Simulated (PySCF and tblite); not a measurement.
C₃H₆O, numbered as in [CH3:1][CH2:2][CH:3]=[O:4]. Geometries GFN2-xTB; weights from PBE0-D3(BJ)/def2-TZVP (IEF-PCM, chloroform) energies and GFN2-xTB thermal corrections, with symmetry numbers and mirror pairs. Conformers within 3 kcal/mol (GFN2-xTB free energy) were kept, 10 at most. GIAO shieldings: B97-2/pcSseg-1 (IEF-PCM, chloroform). Couplings: B3LYP/pcJ-1 (gas phase; spin-dipole term only for pairs with B, N, F, Si or P). Shifts are against TMS (¹H), TMS (¹³C) at the same level. Run with PySCF (density fitting) and tblite.

Torsions listed: C1–C2–C3–O4. Of a mirror pair one member is shown.

Two conformers hold nearly all the population. I: 0°; δ(H2) = 2.65 ppm. II: 140°; δ(H2) = 2.27 ppm. The average over the ensemble at 298.15 K is 2.54 ppm.

(1) What populations and free-energy difference follow from a two-state model?

## Answers

(1) p(I) = (2.54 − 2.27)/(2.65 − 2.27) = 0.71, so K = p(II)/p(I) = 0.41 and G(II) − G(I) = −RT ln K = 0.53 kcal/mol. One of the two counts twice, as a mirror pair, which this difference holds. The weights computed directly are 72.2 % and 27.8 %.

The calculation behind this (10 atoms in its input) took 34 s on one thread of Arm Neoverse V1. The host was shared with other jobs.
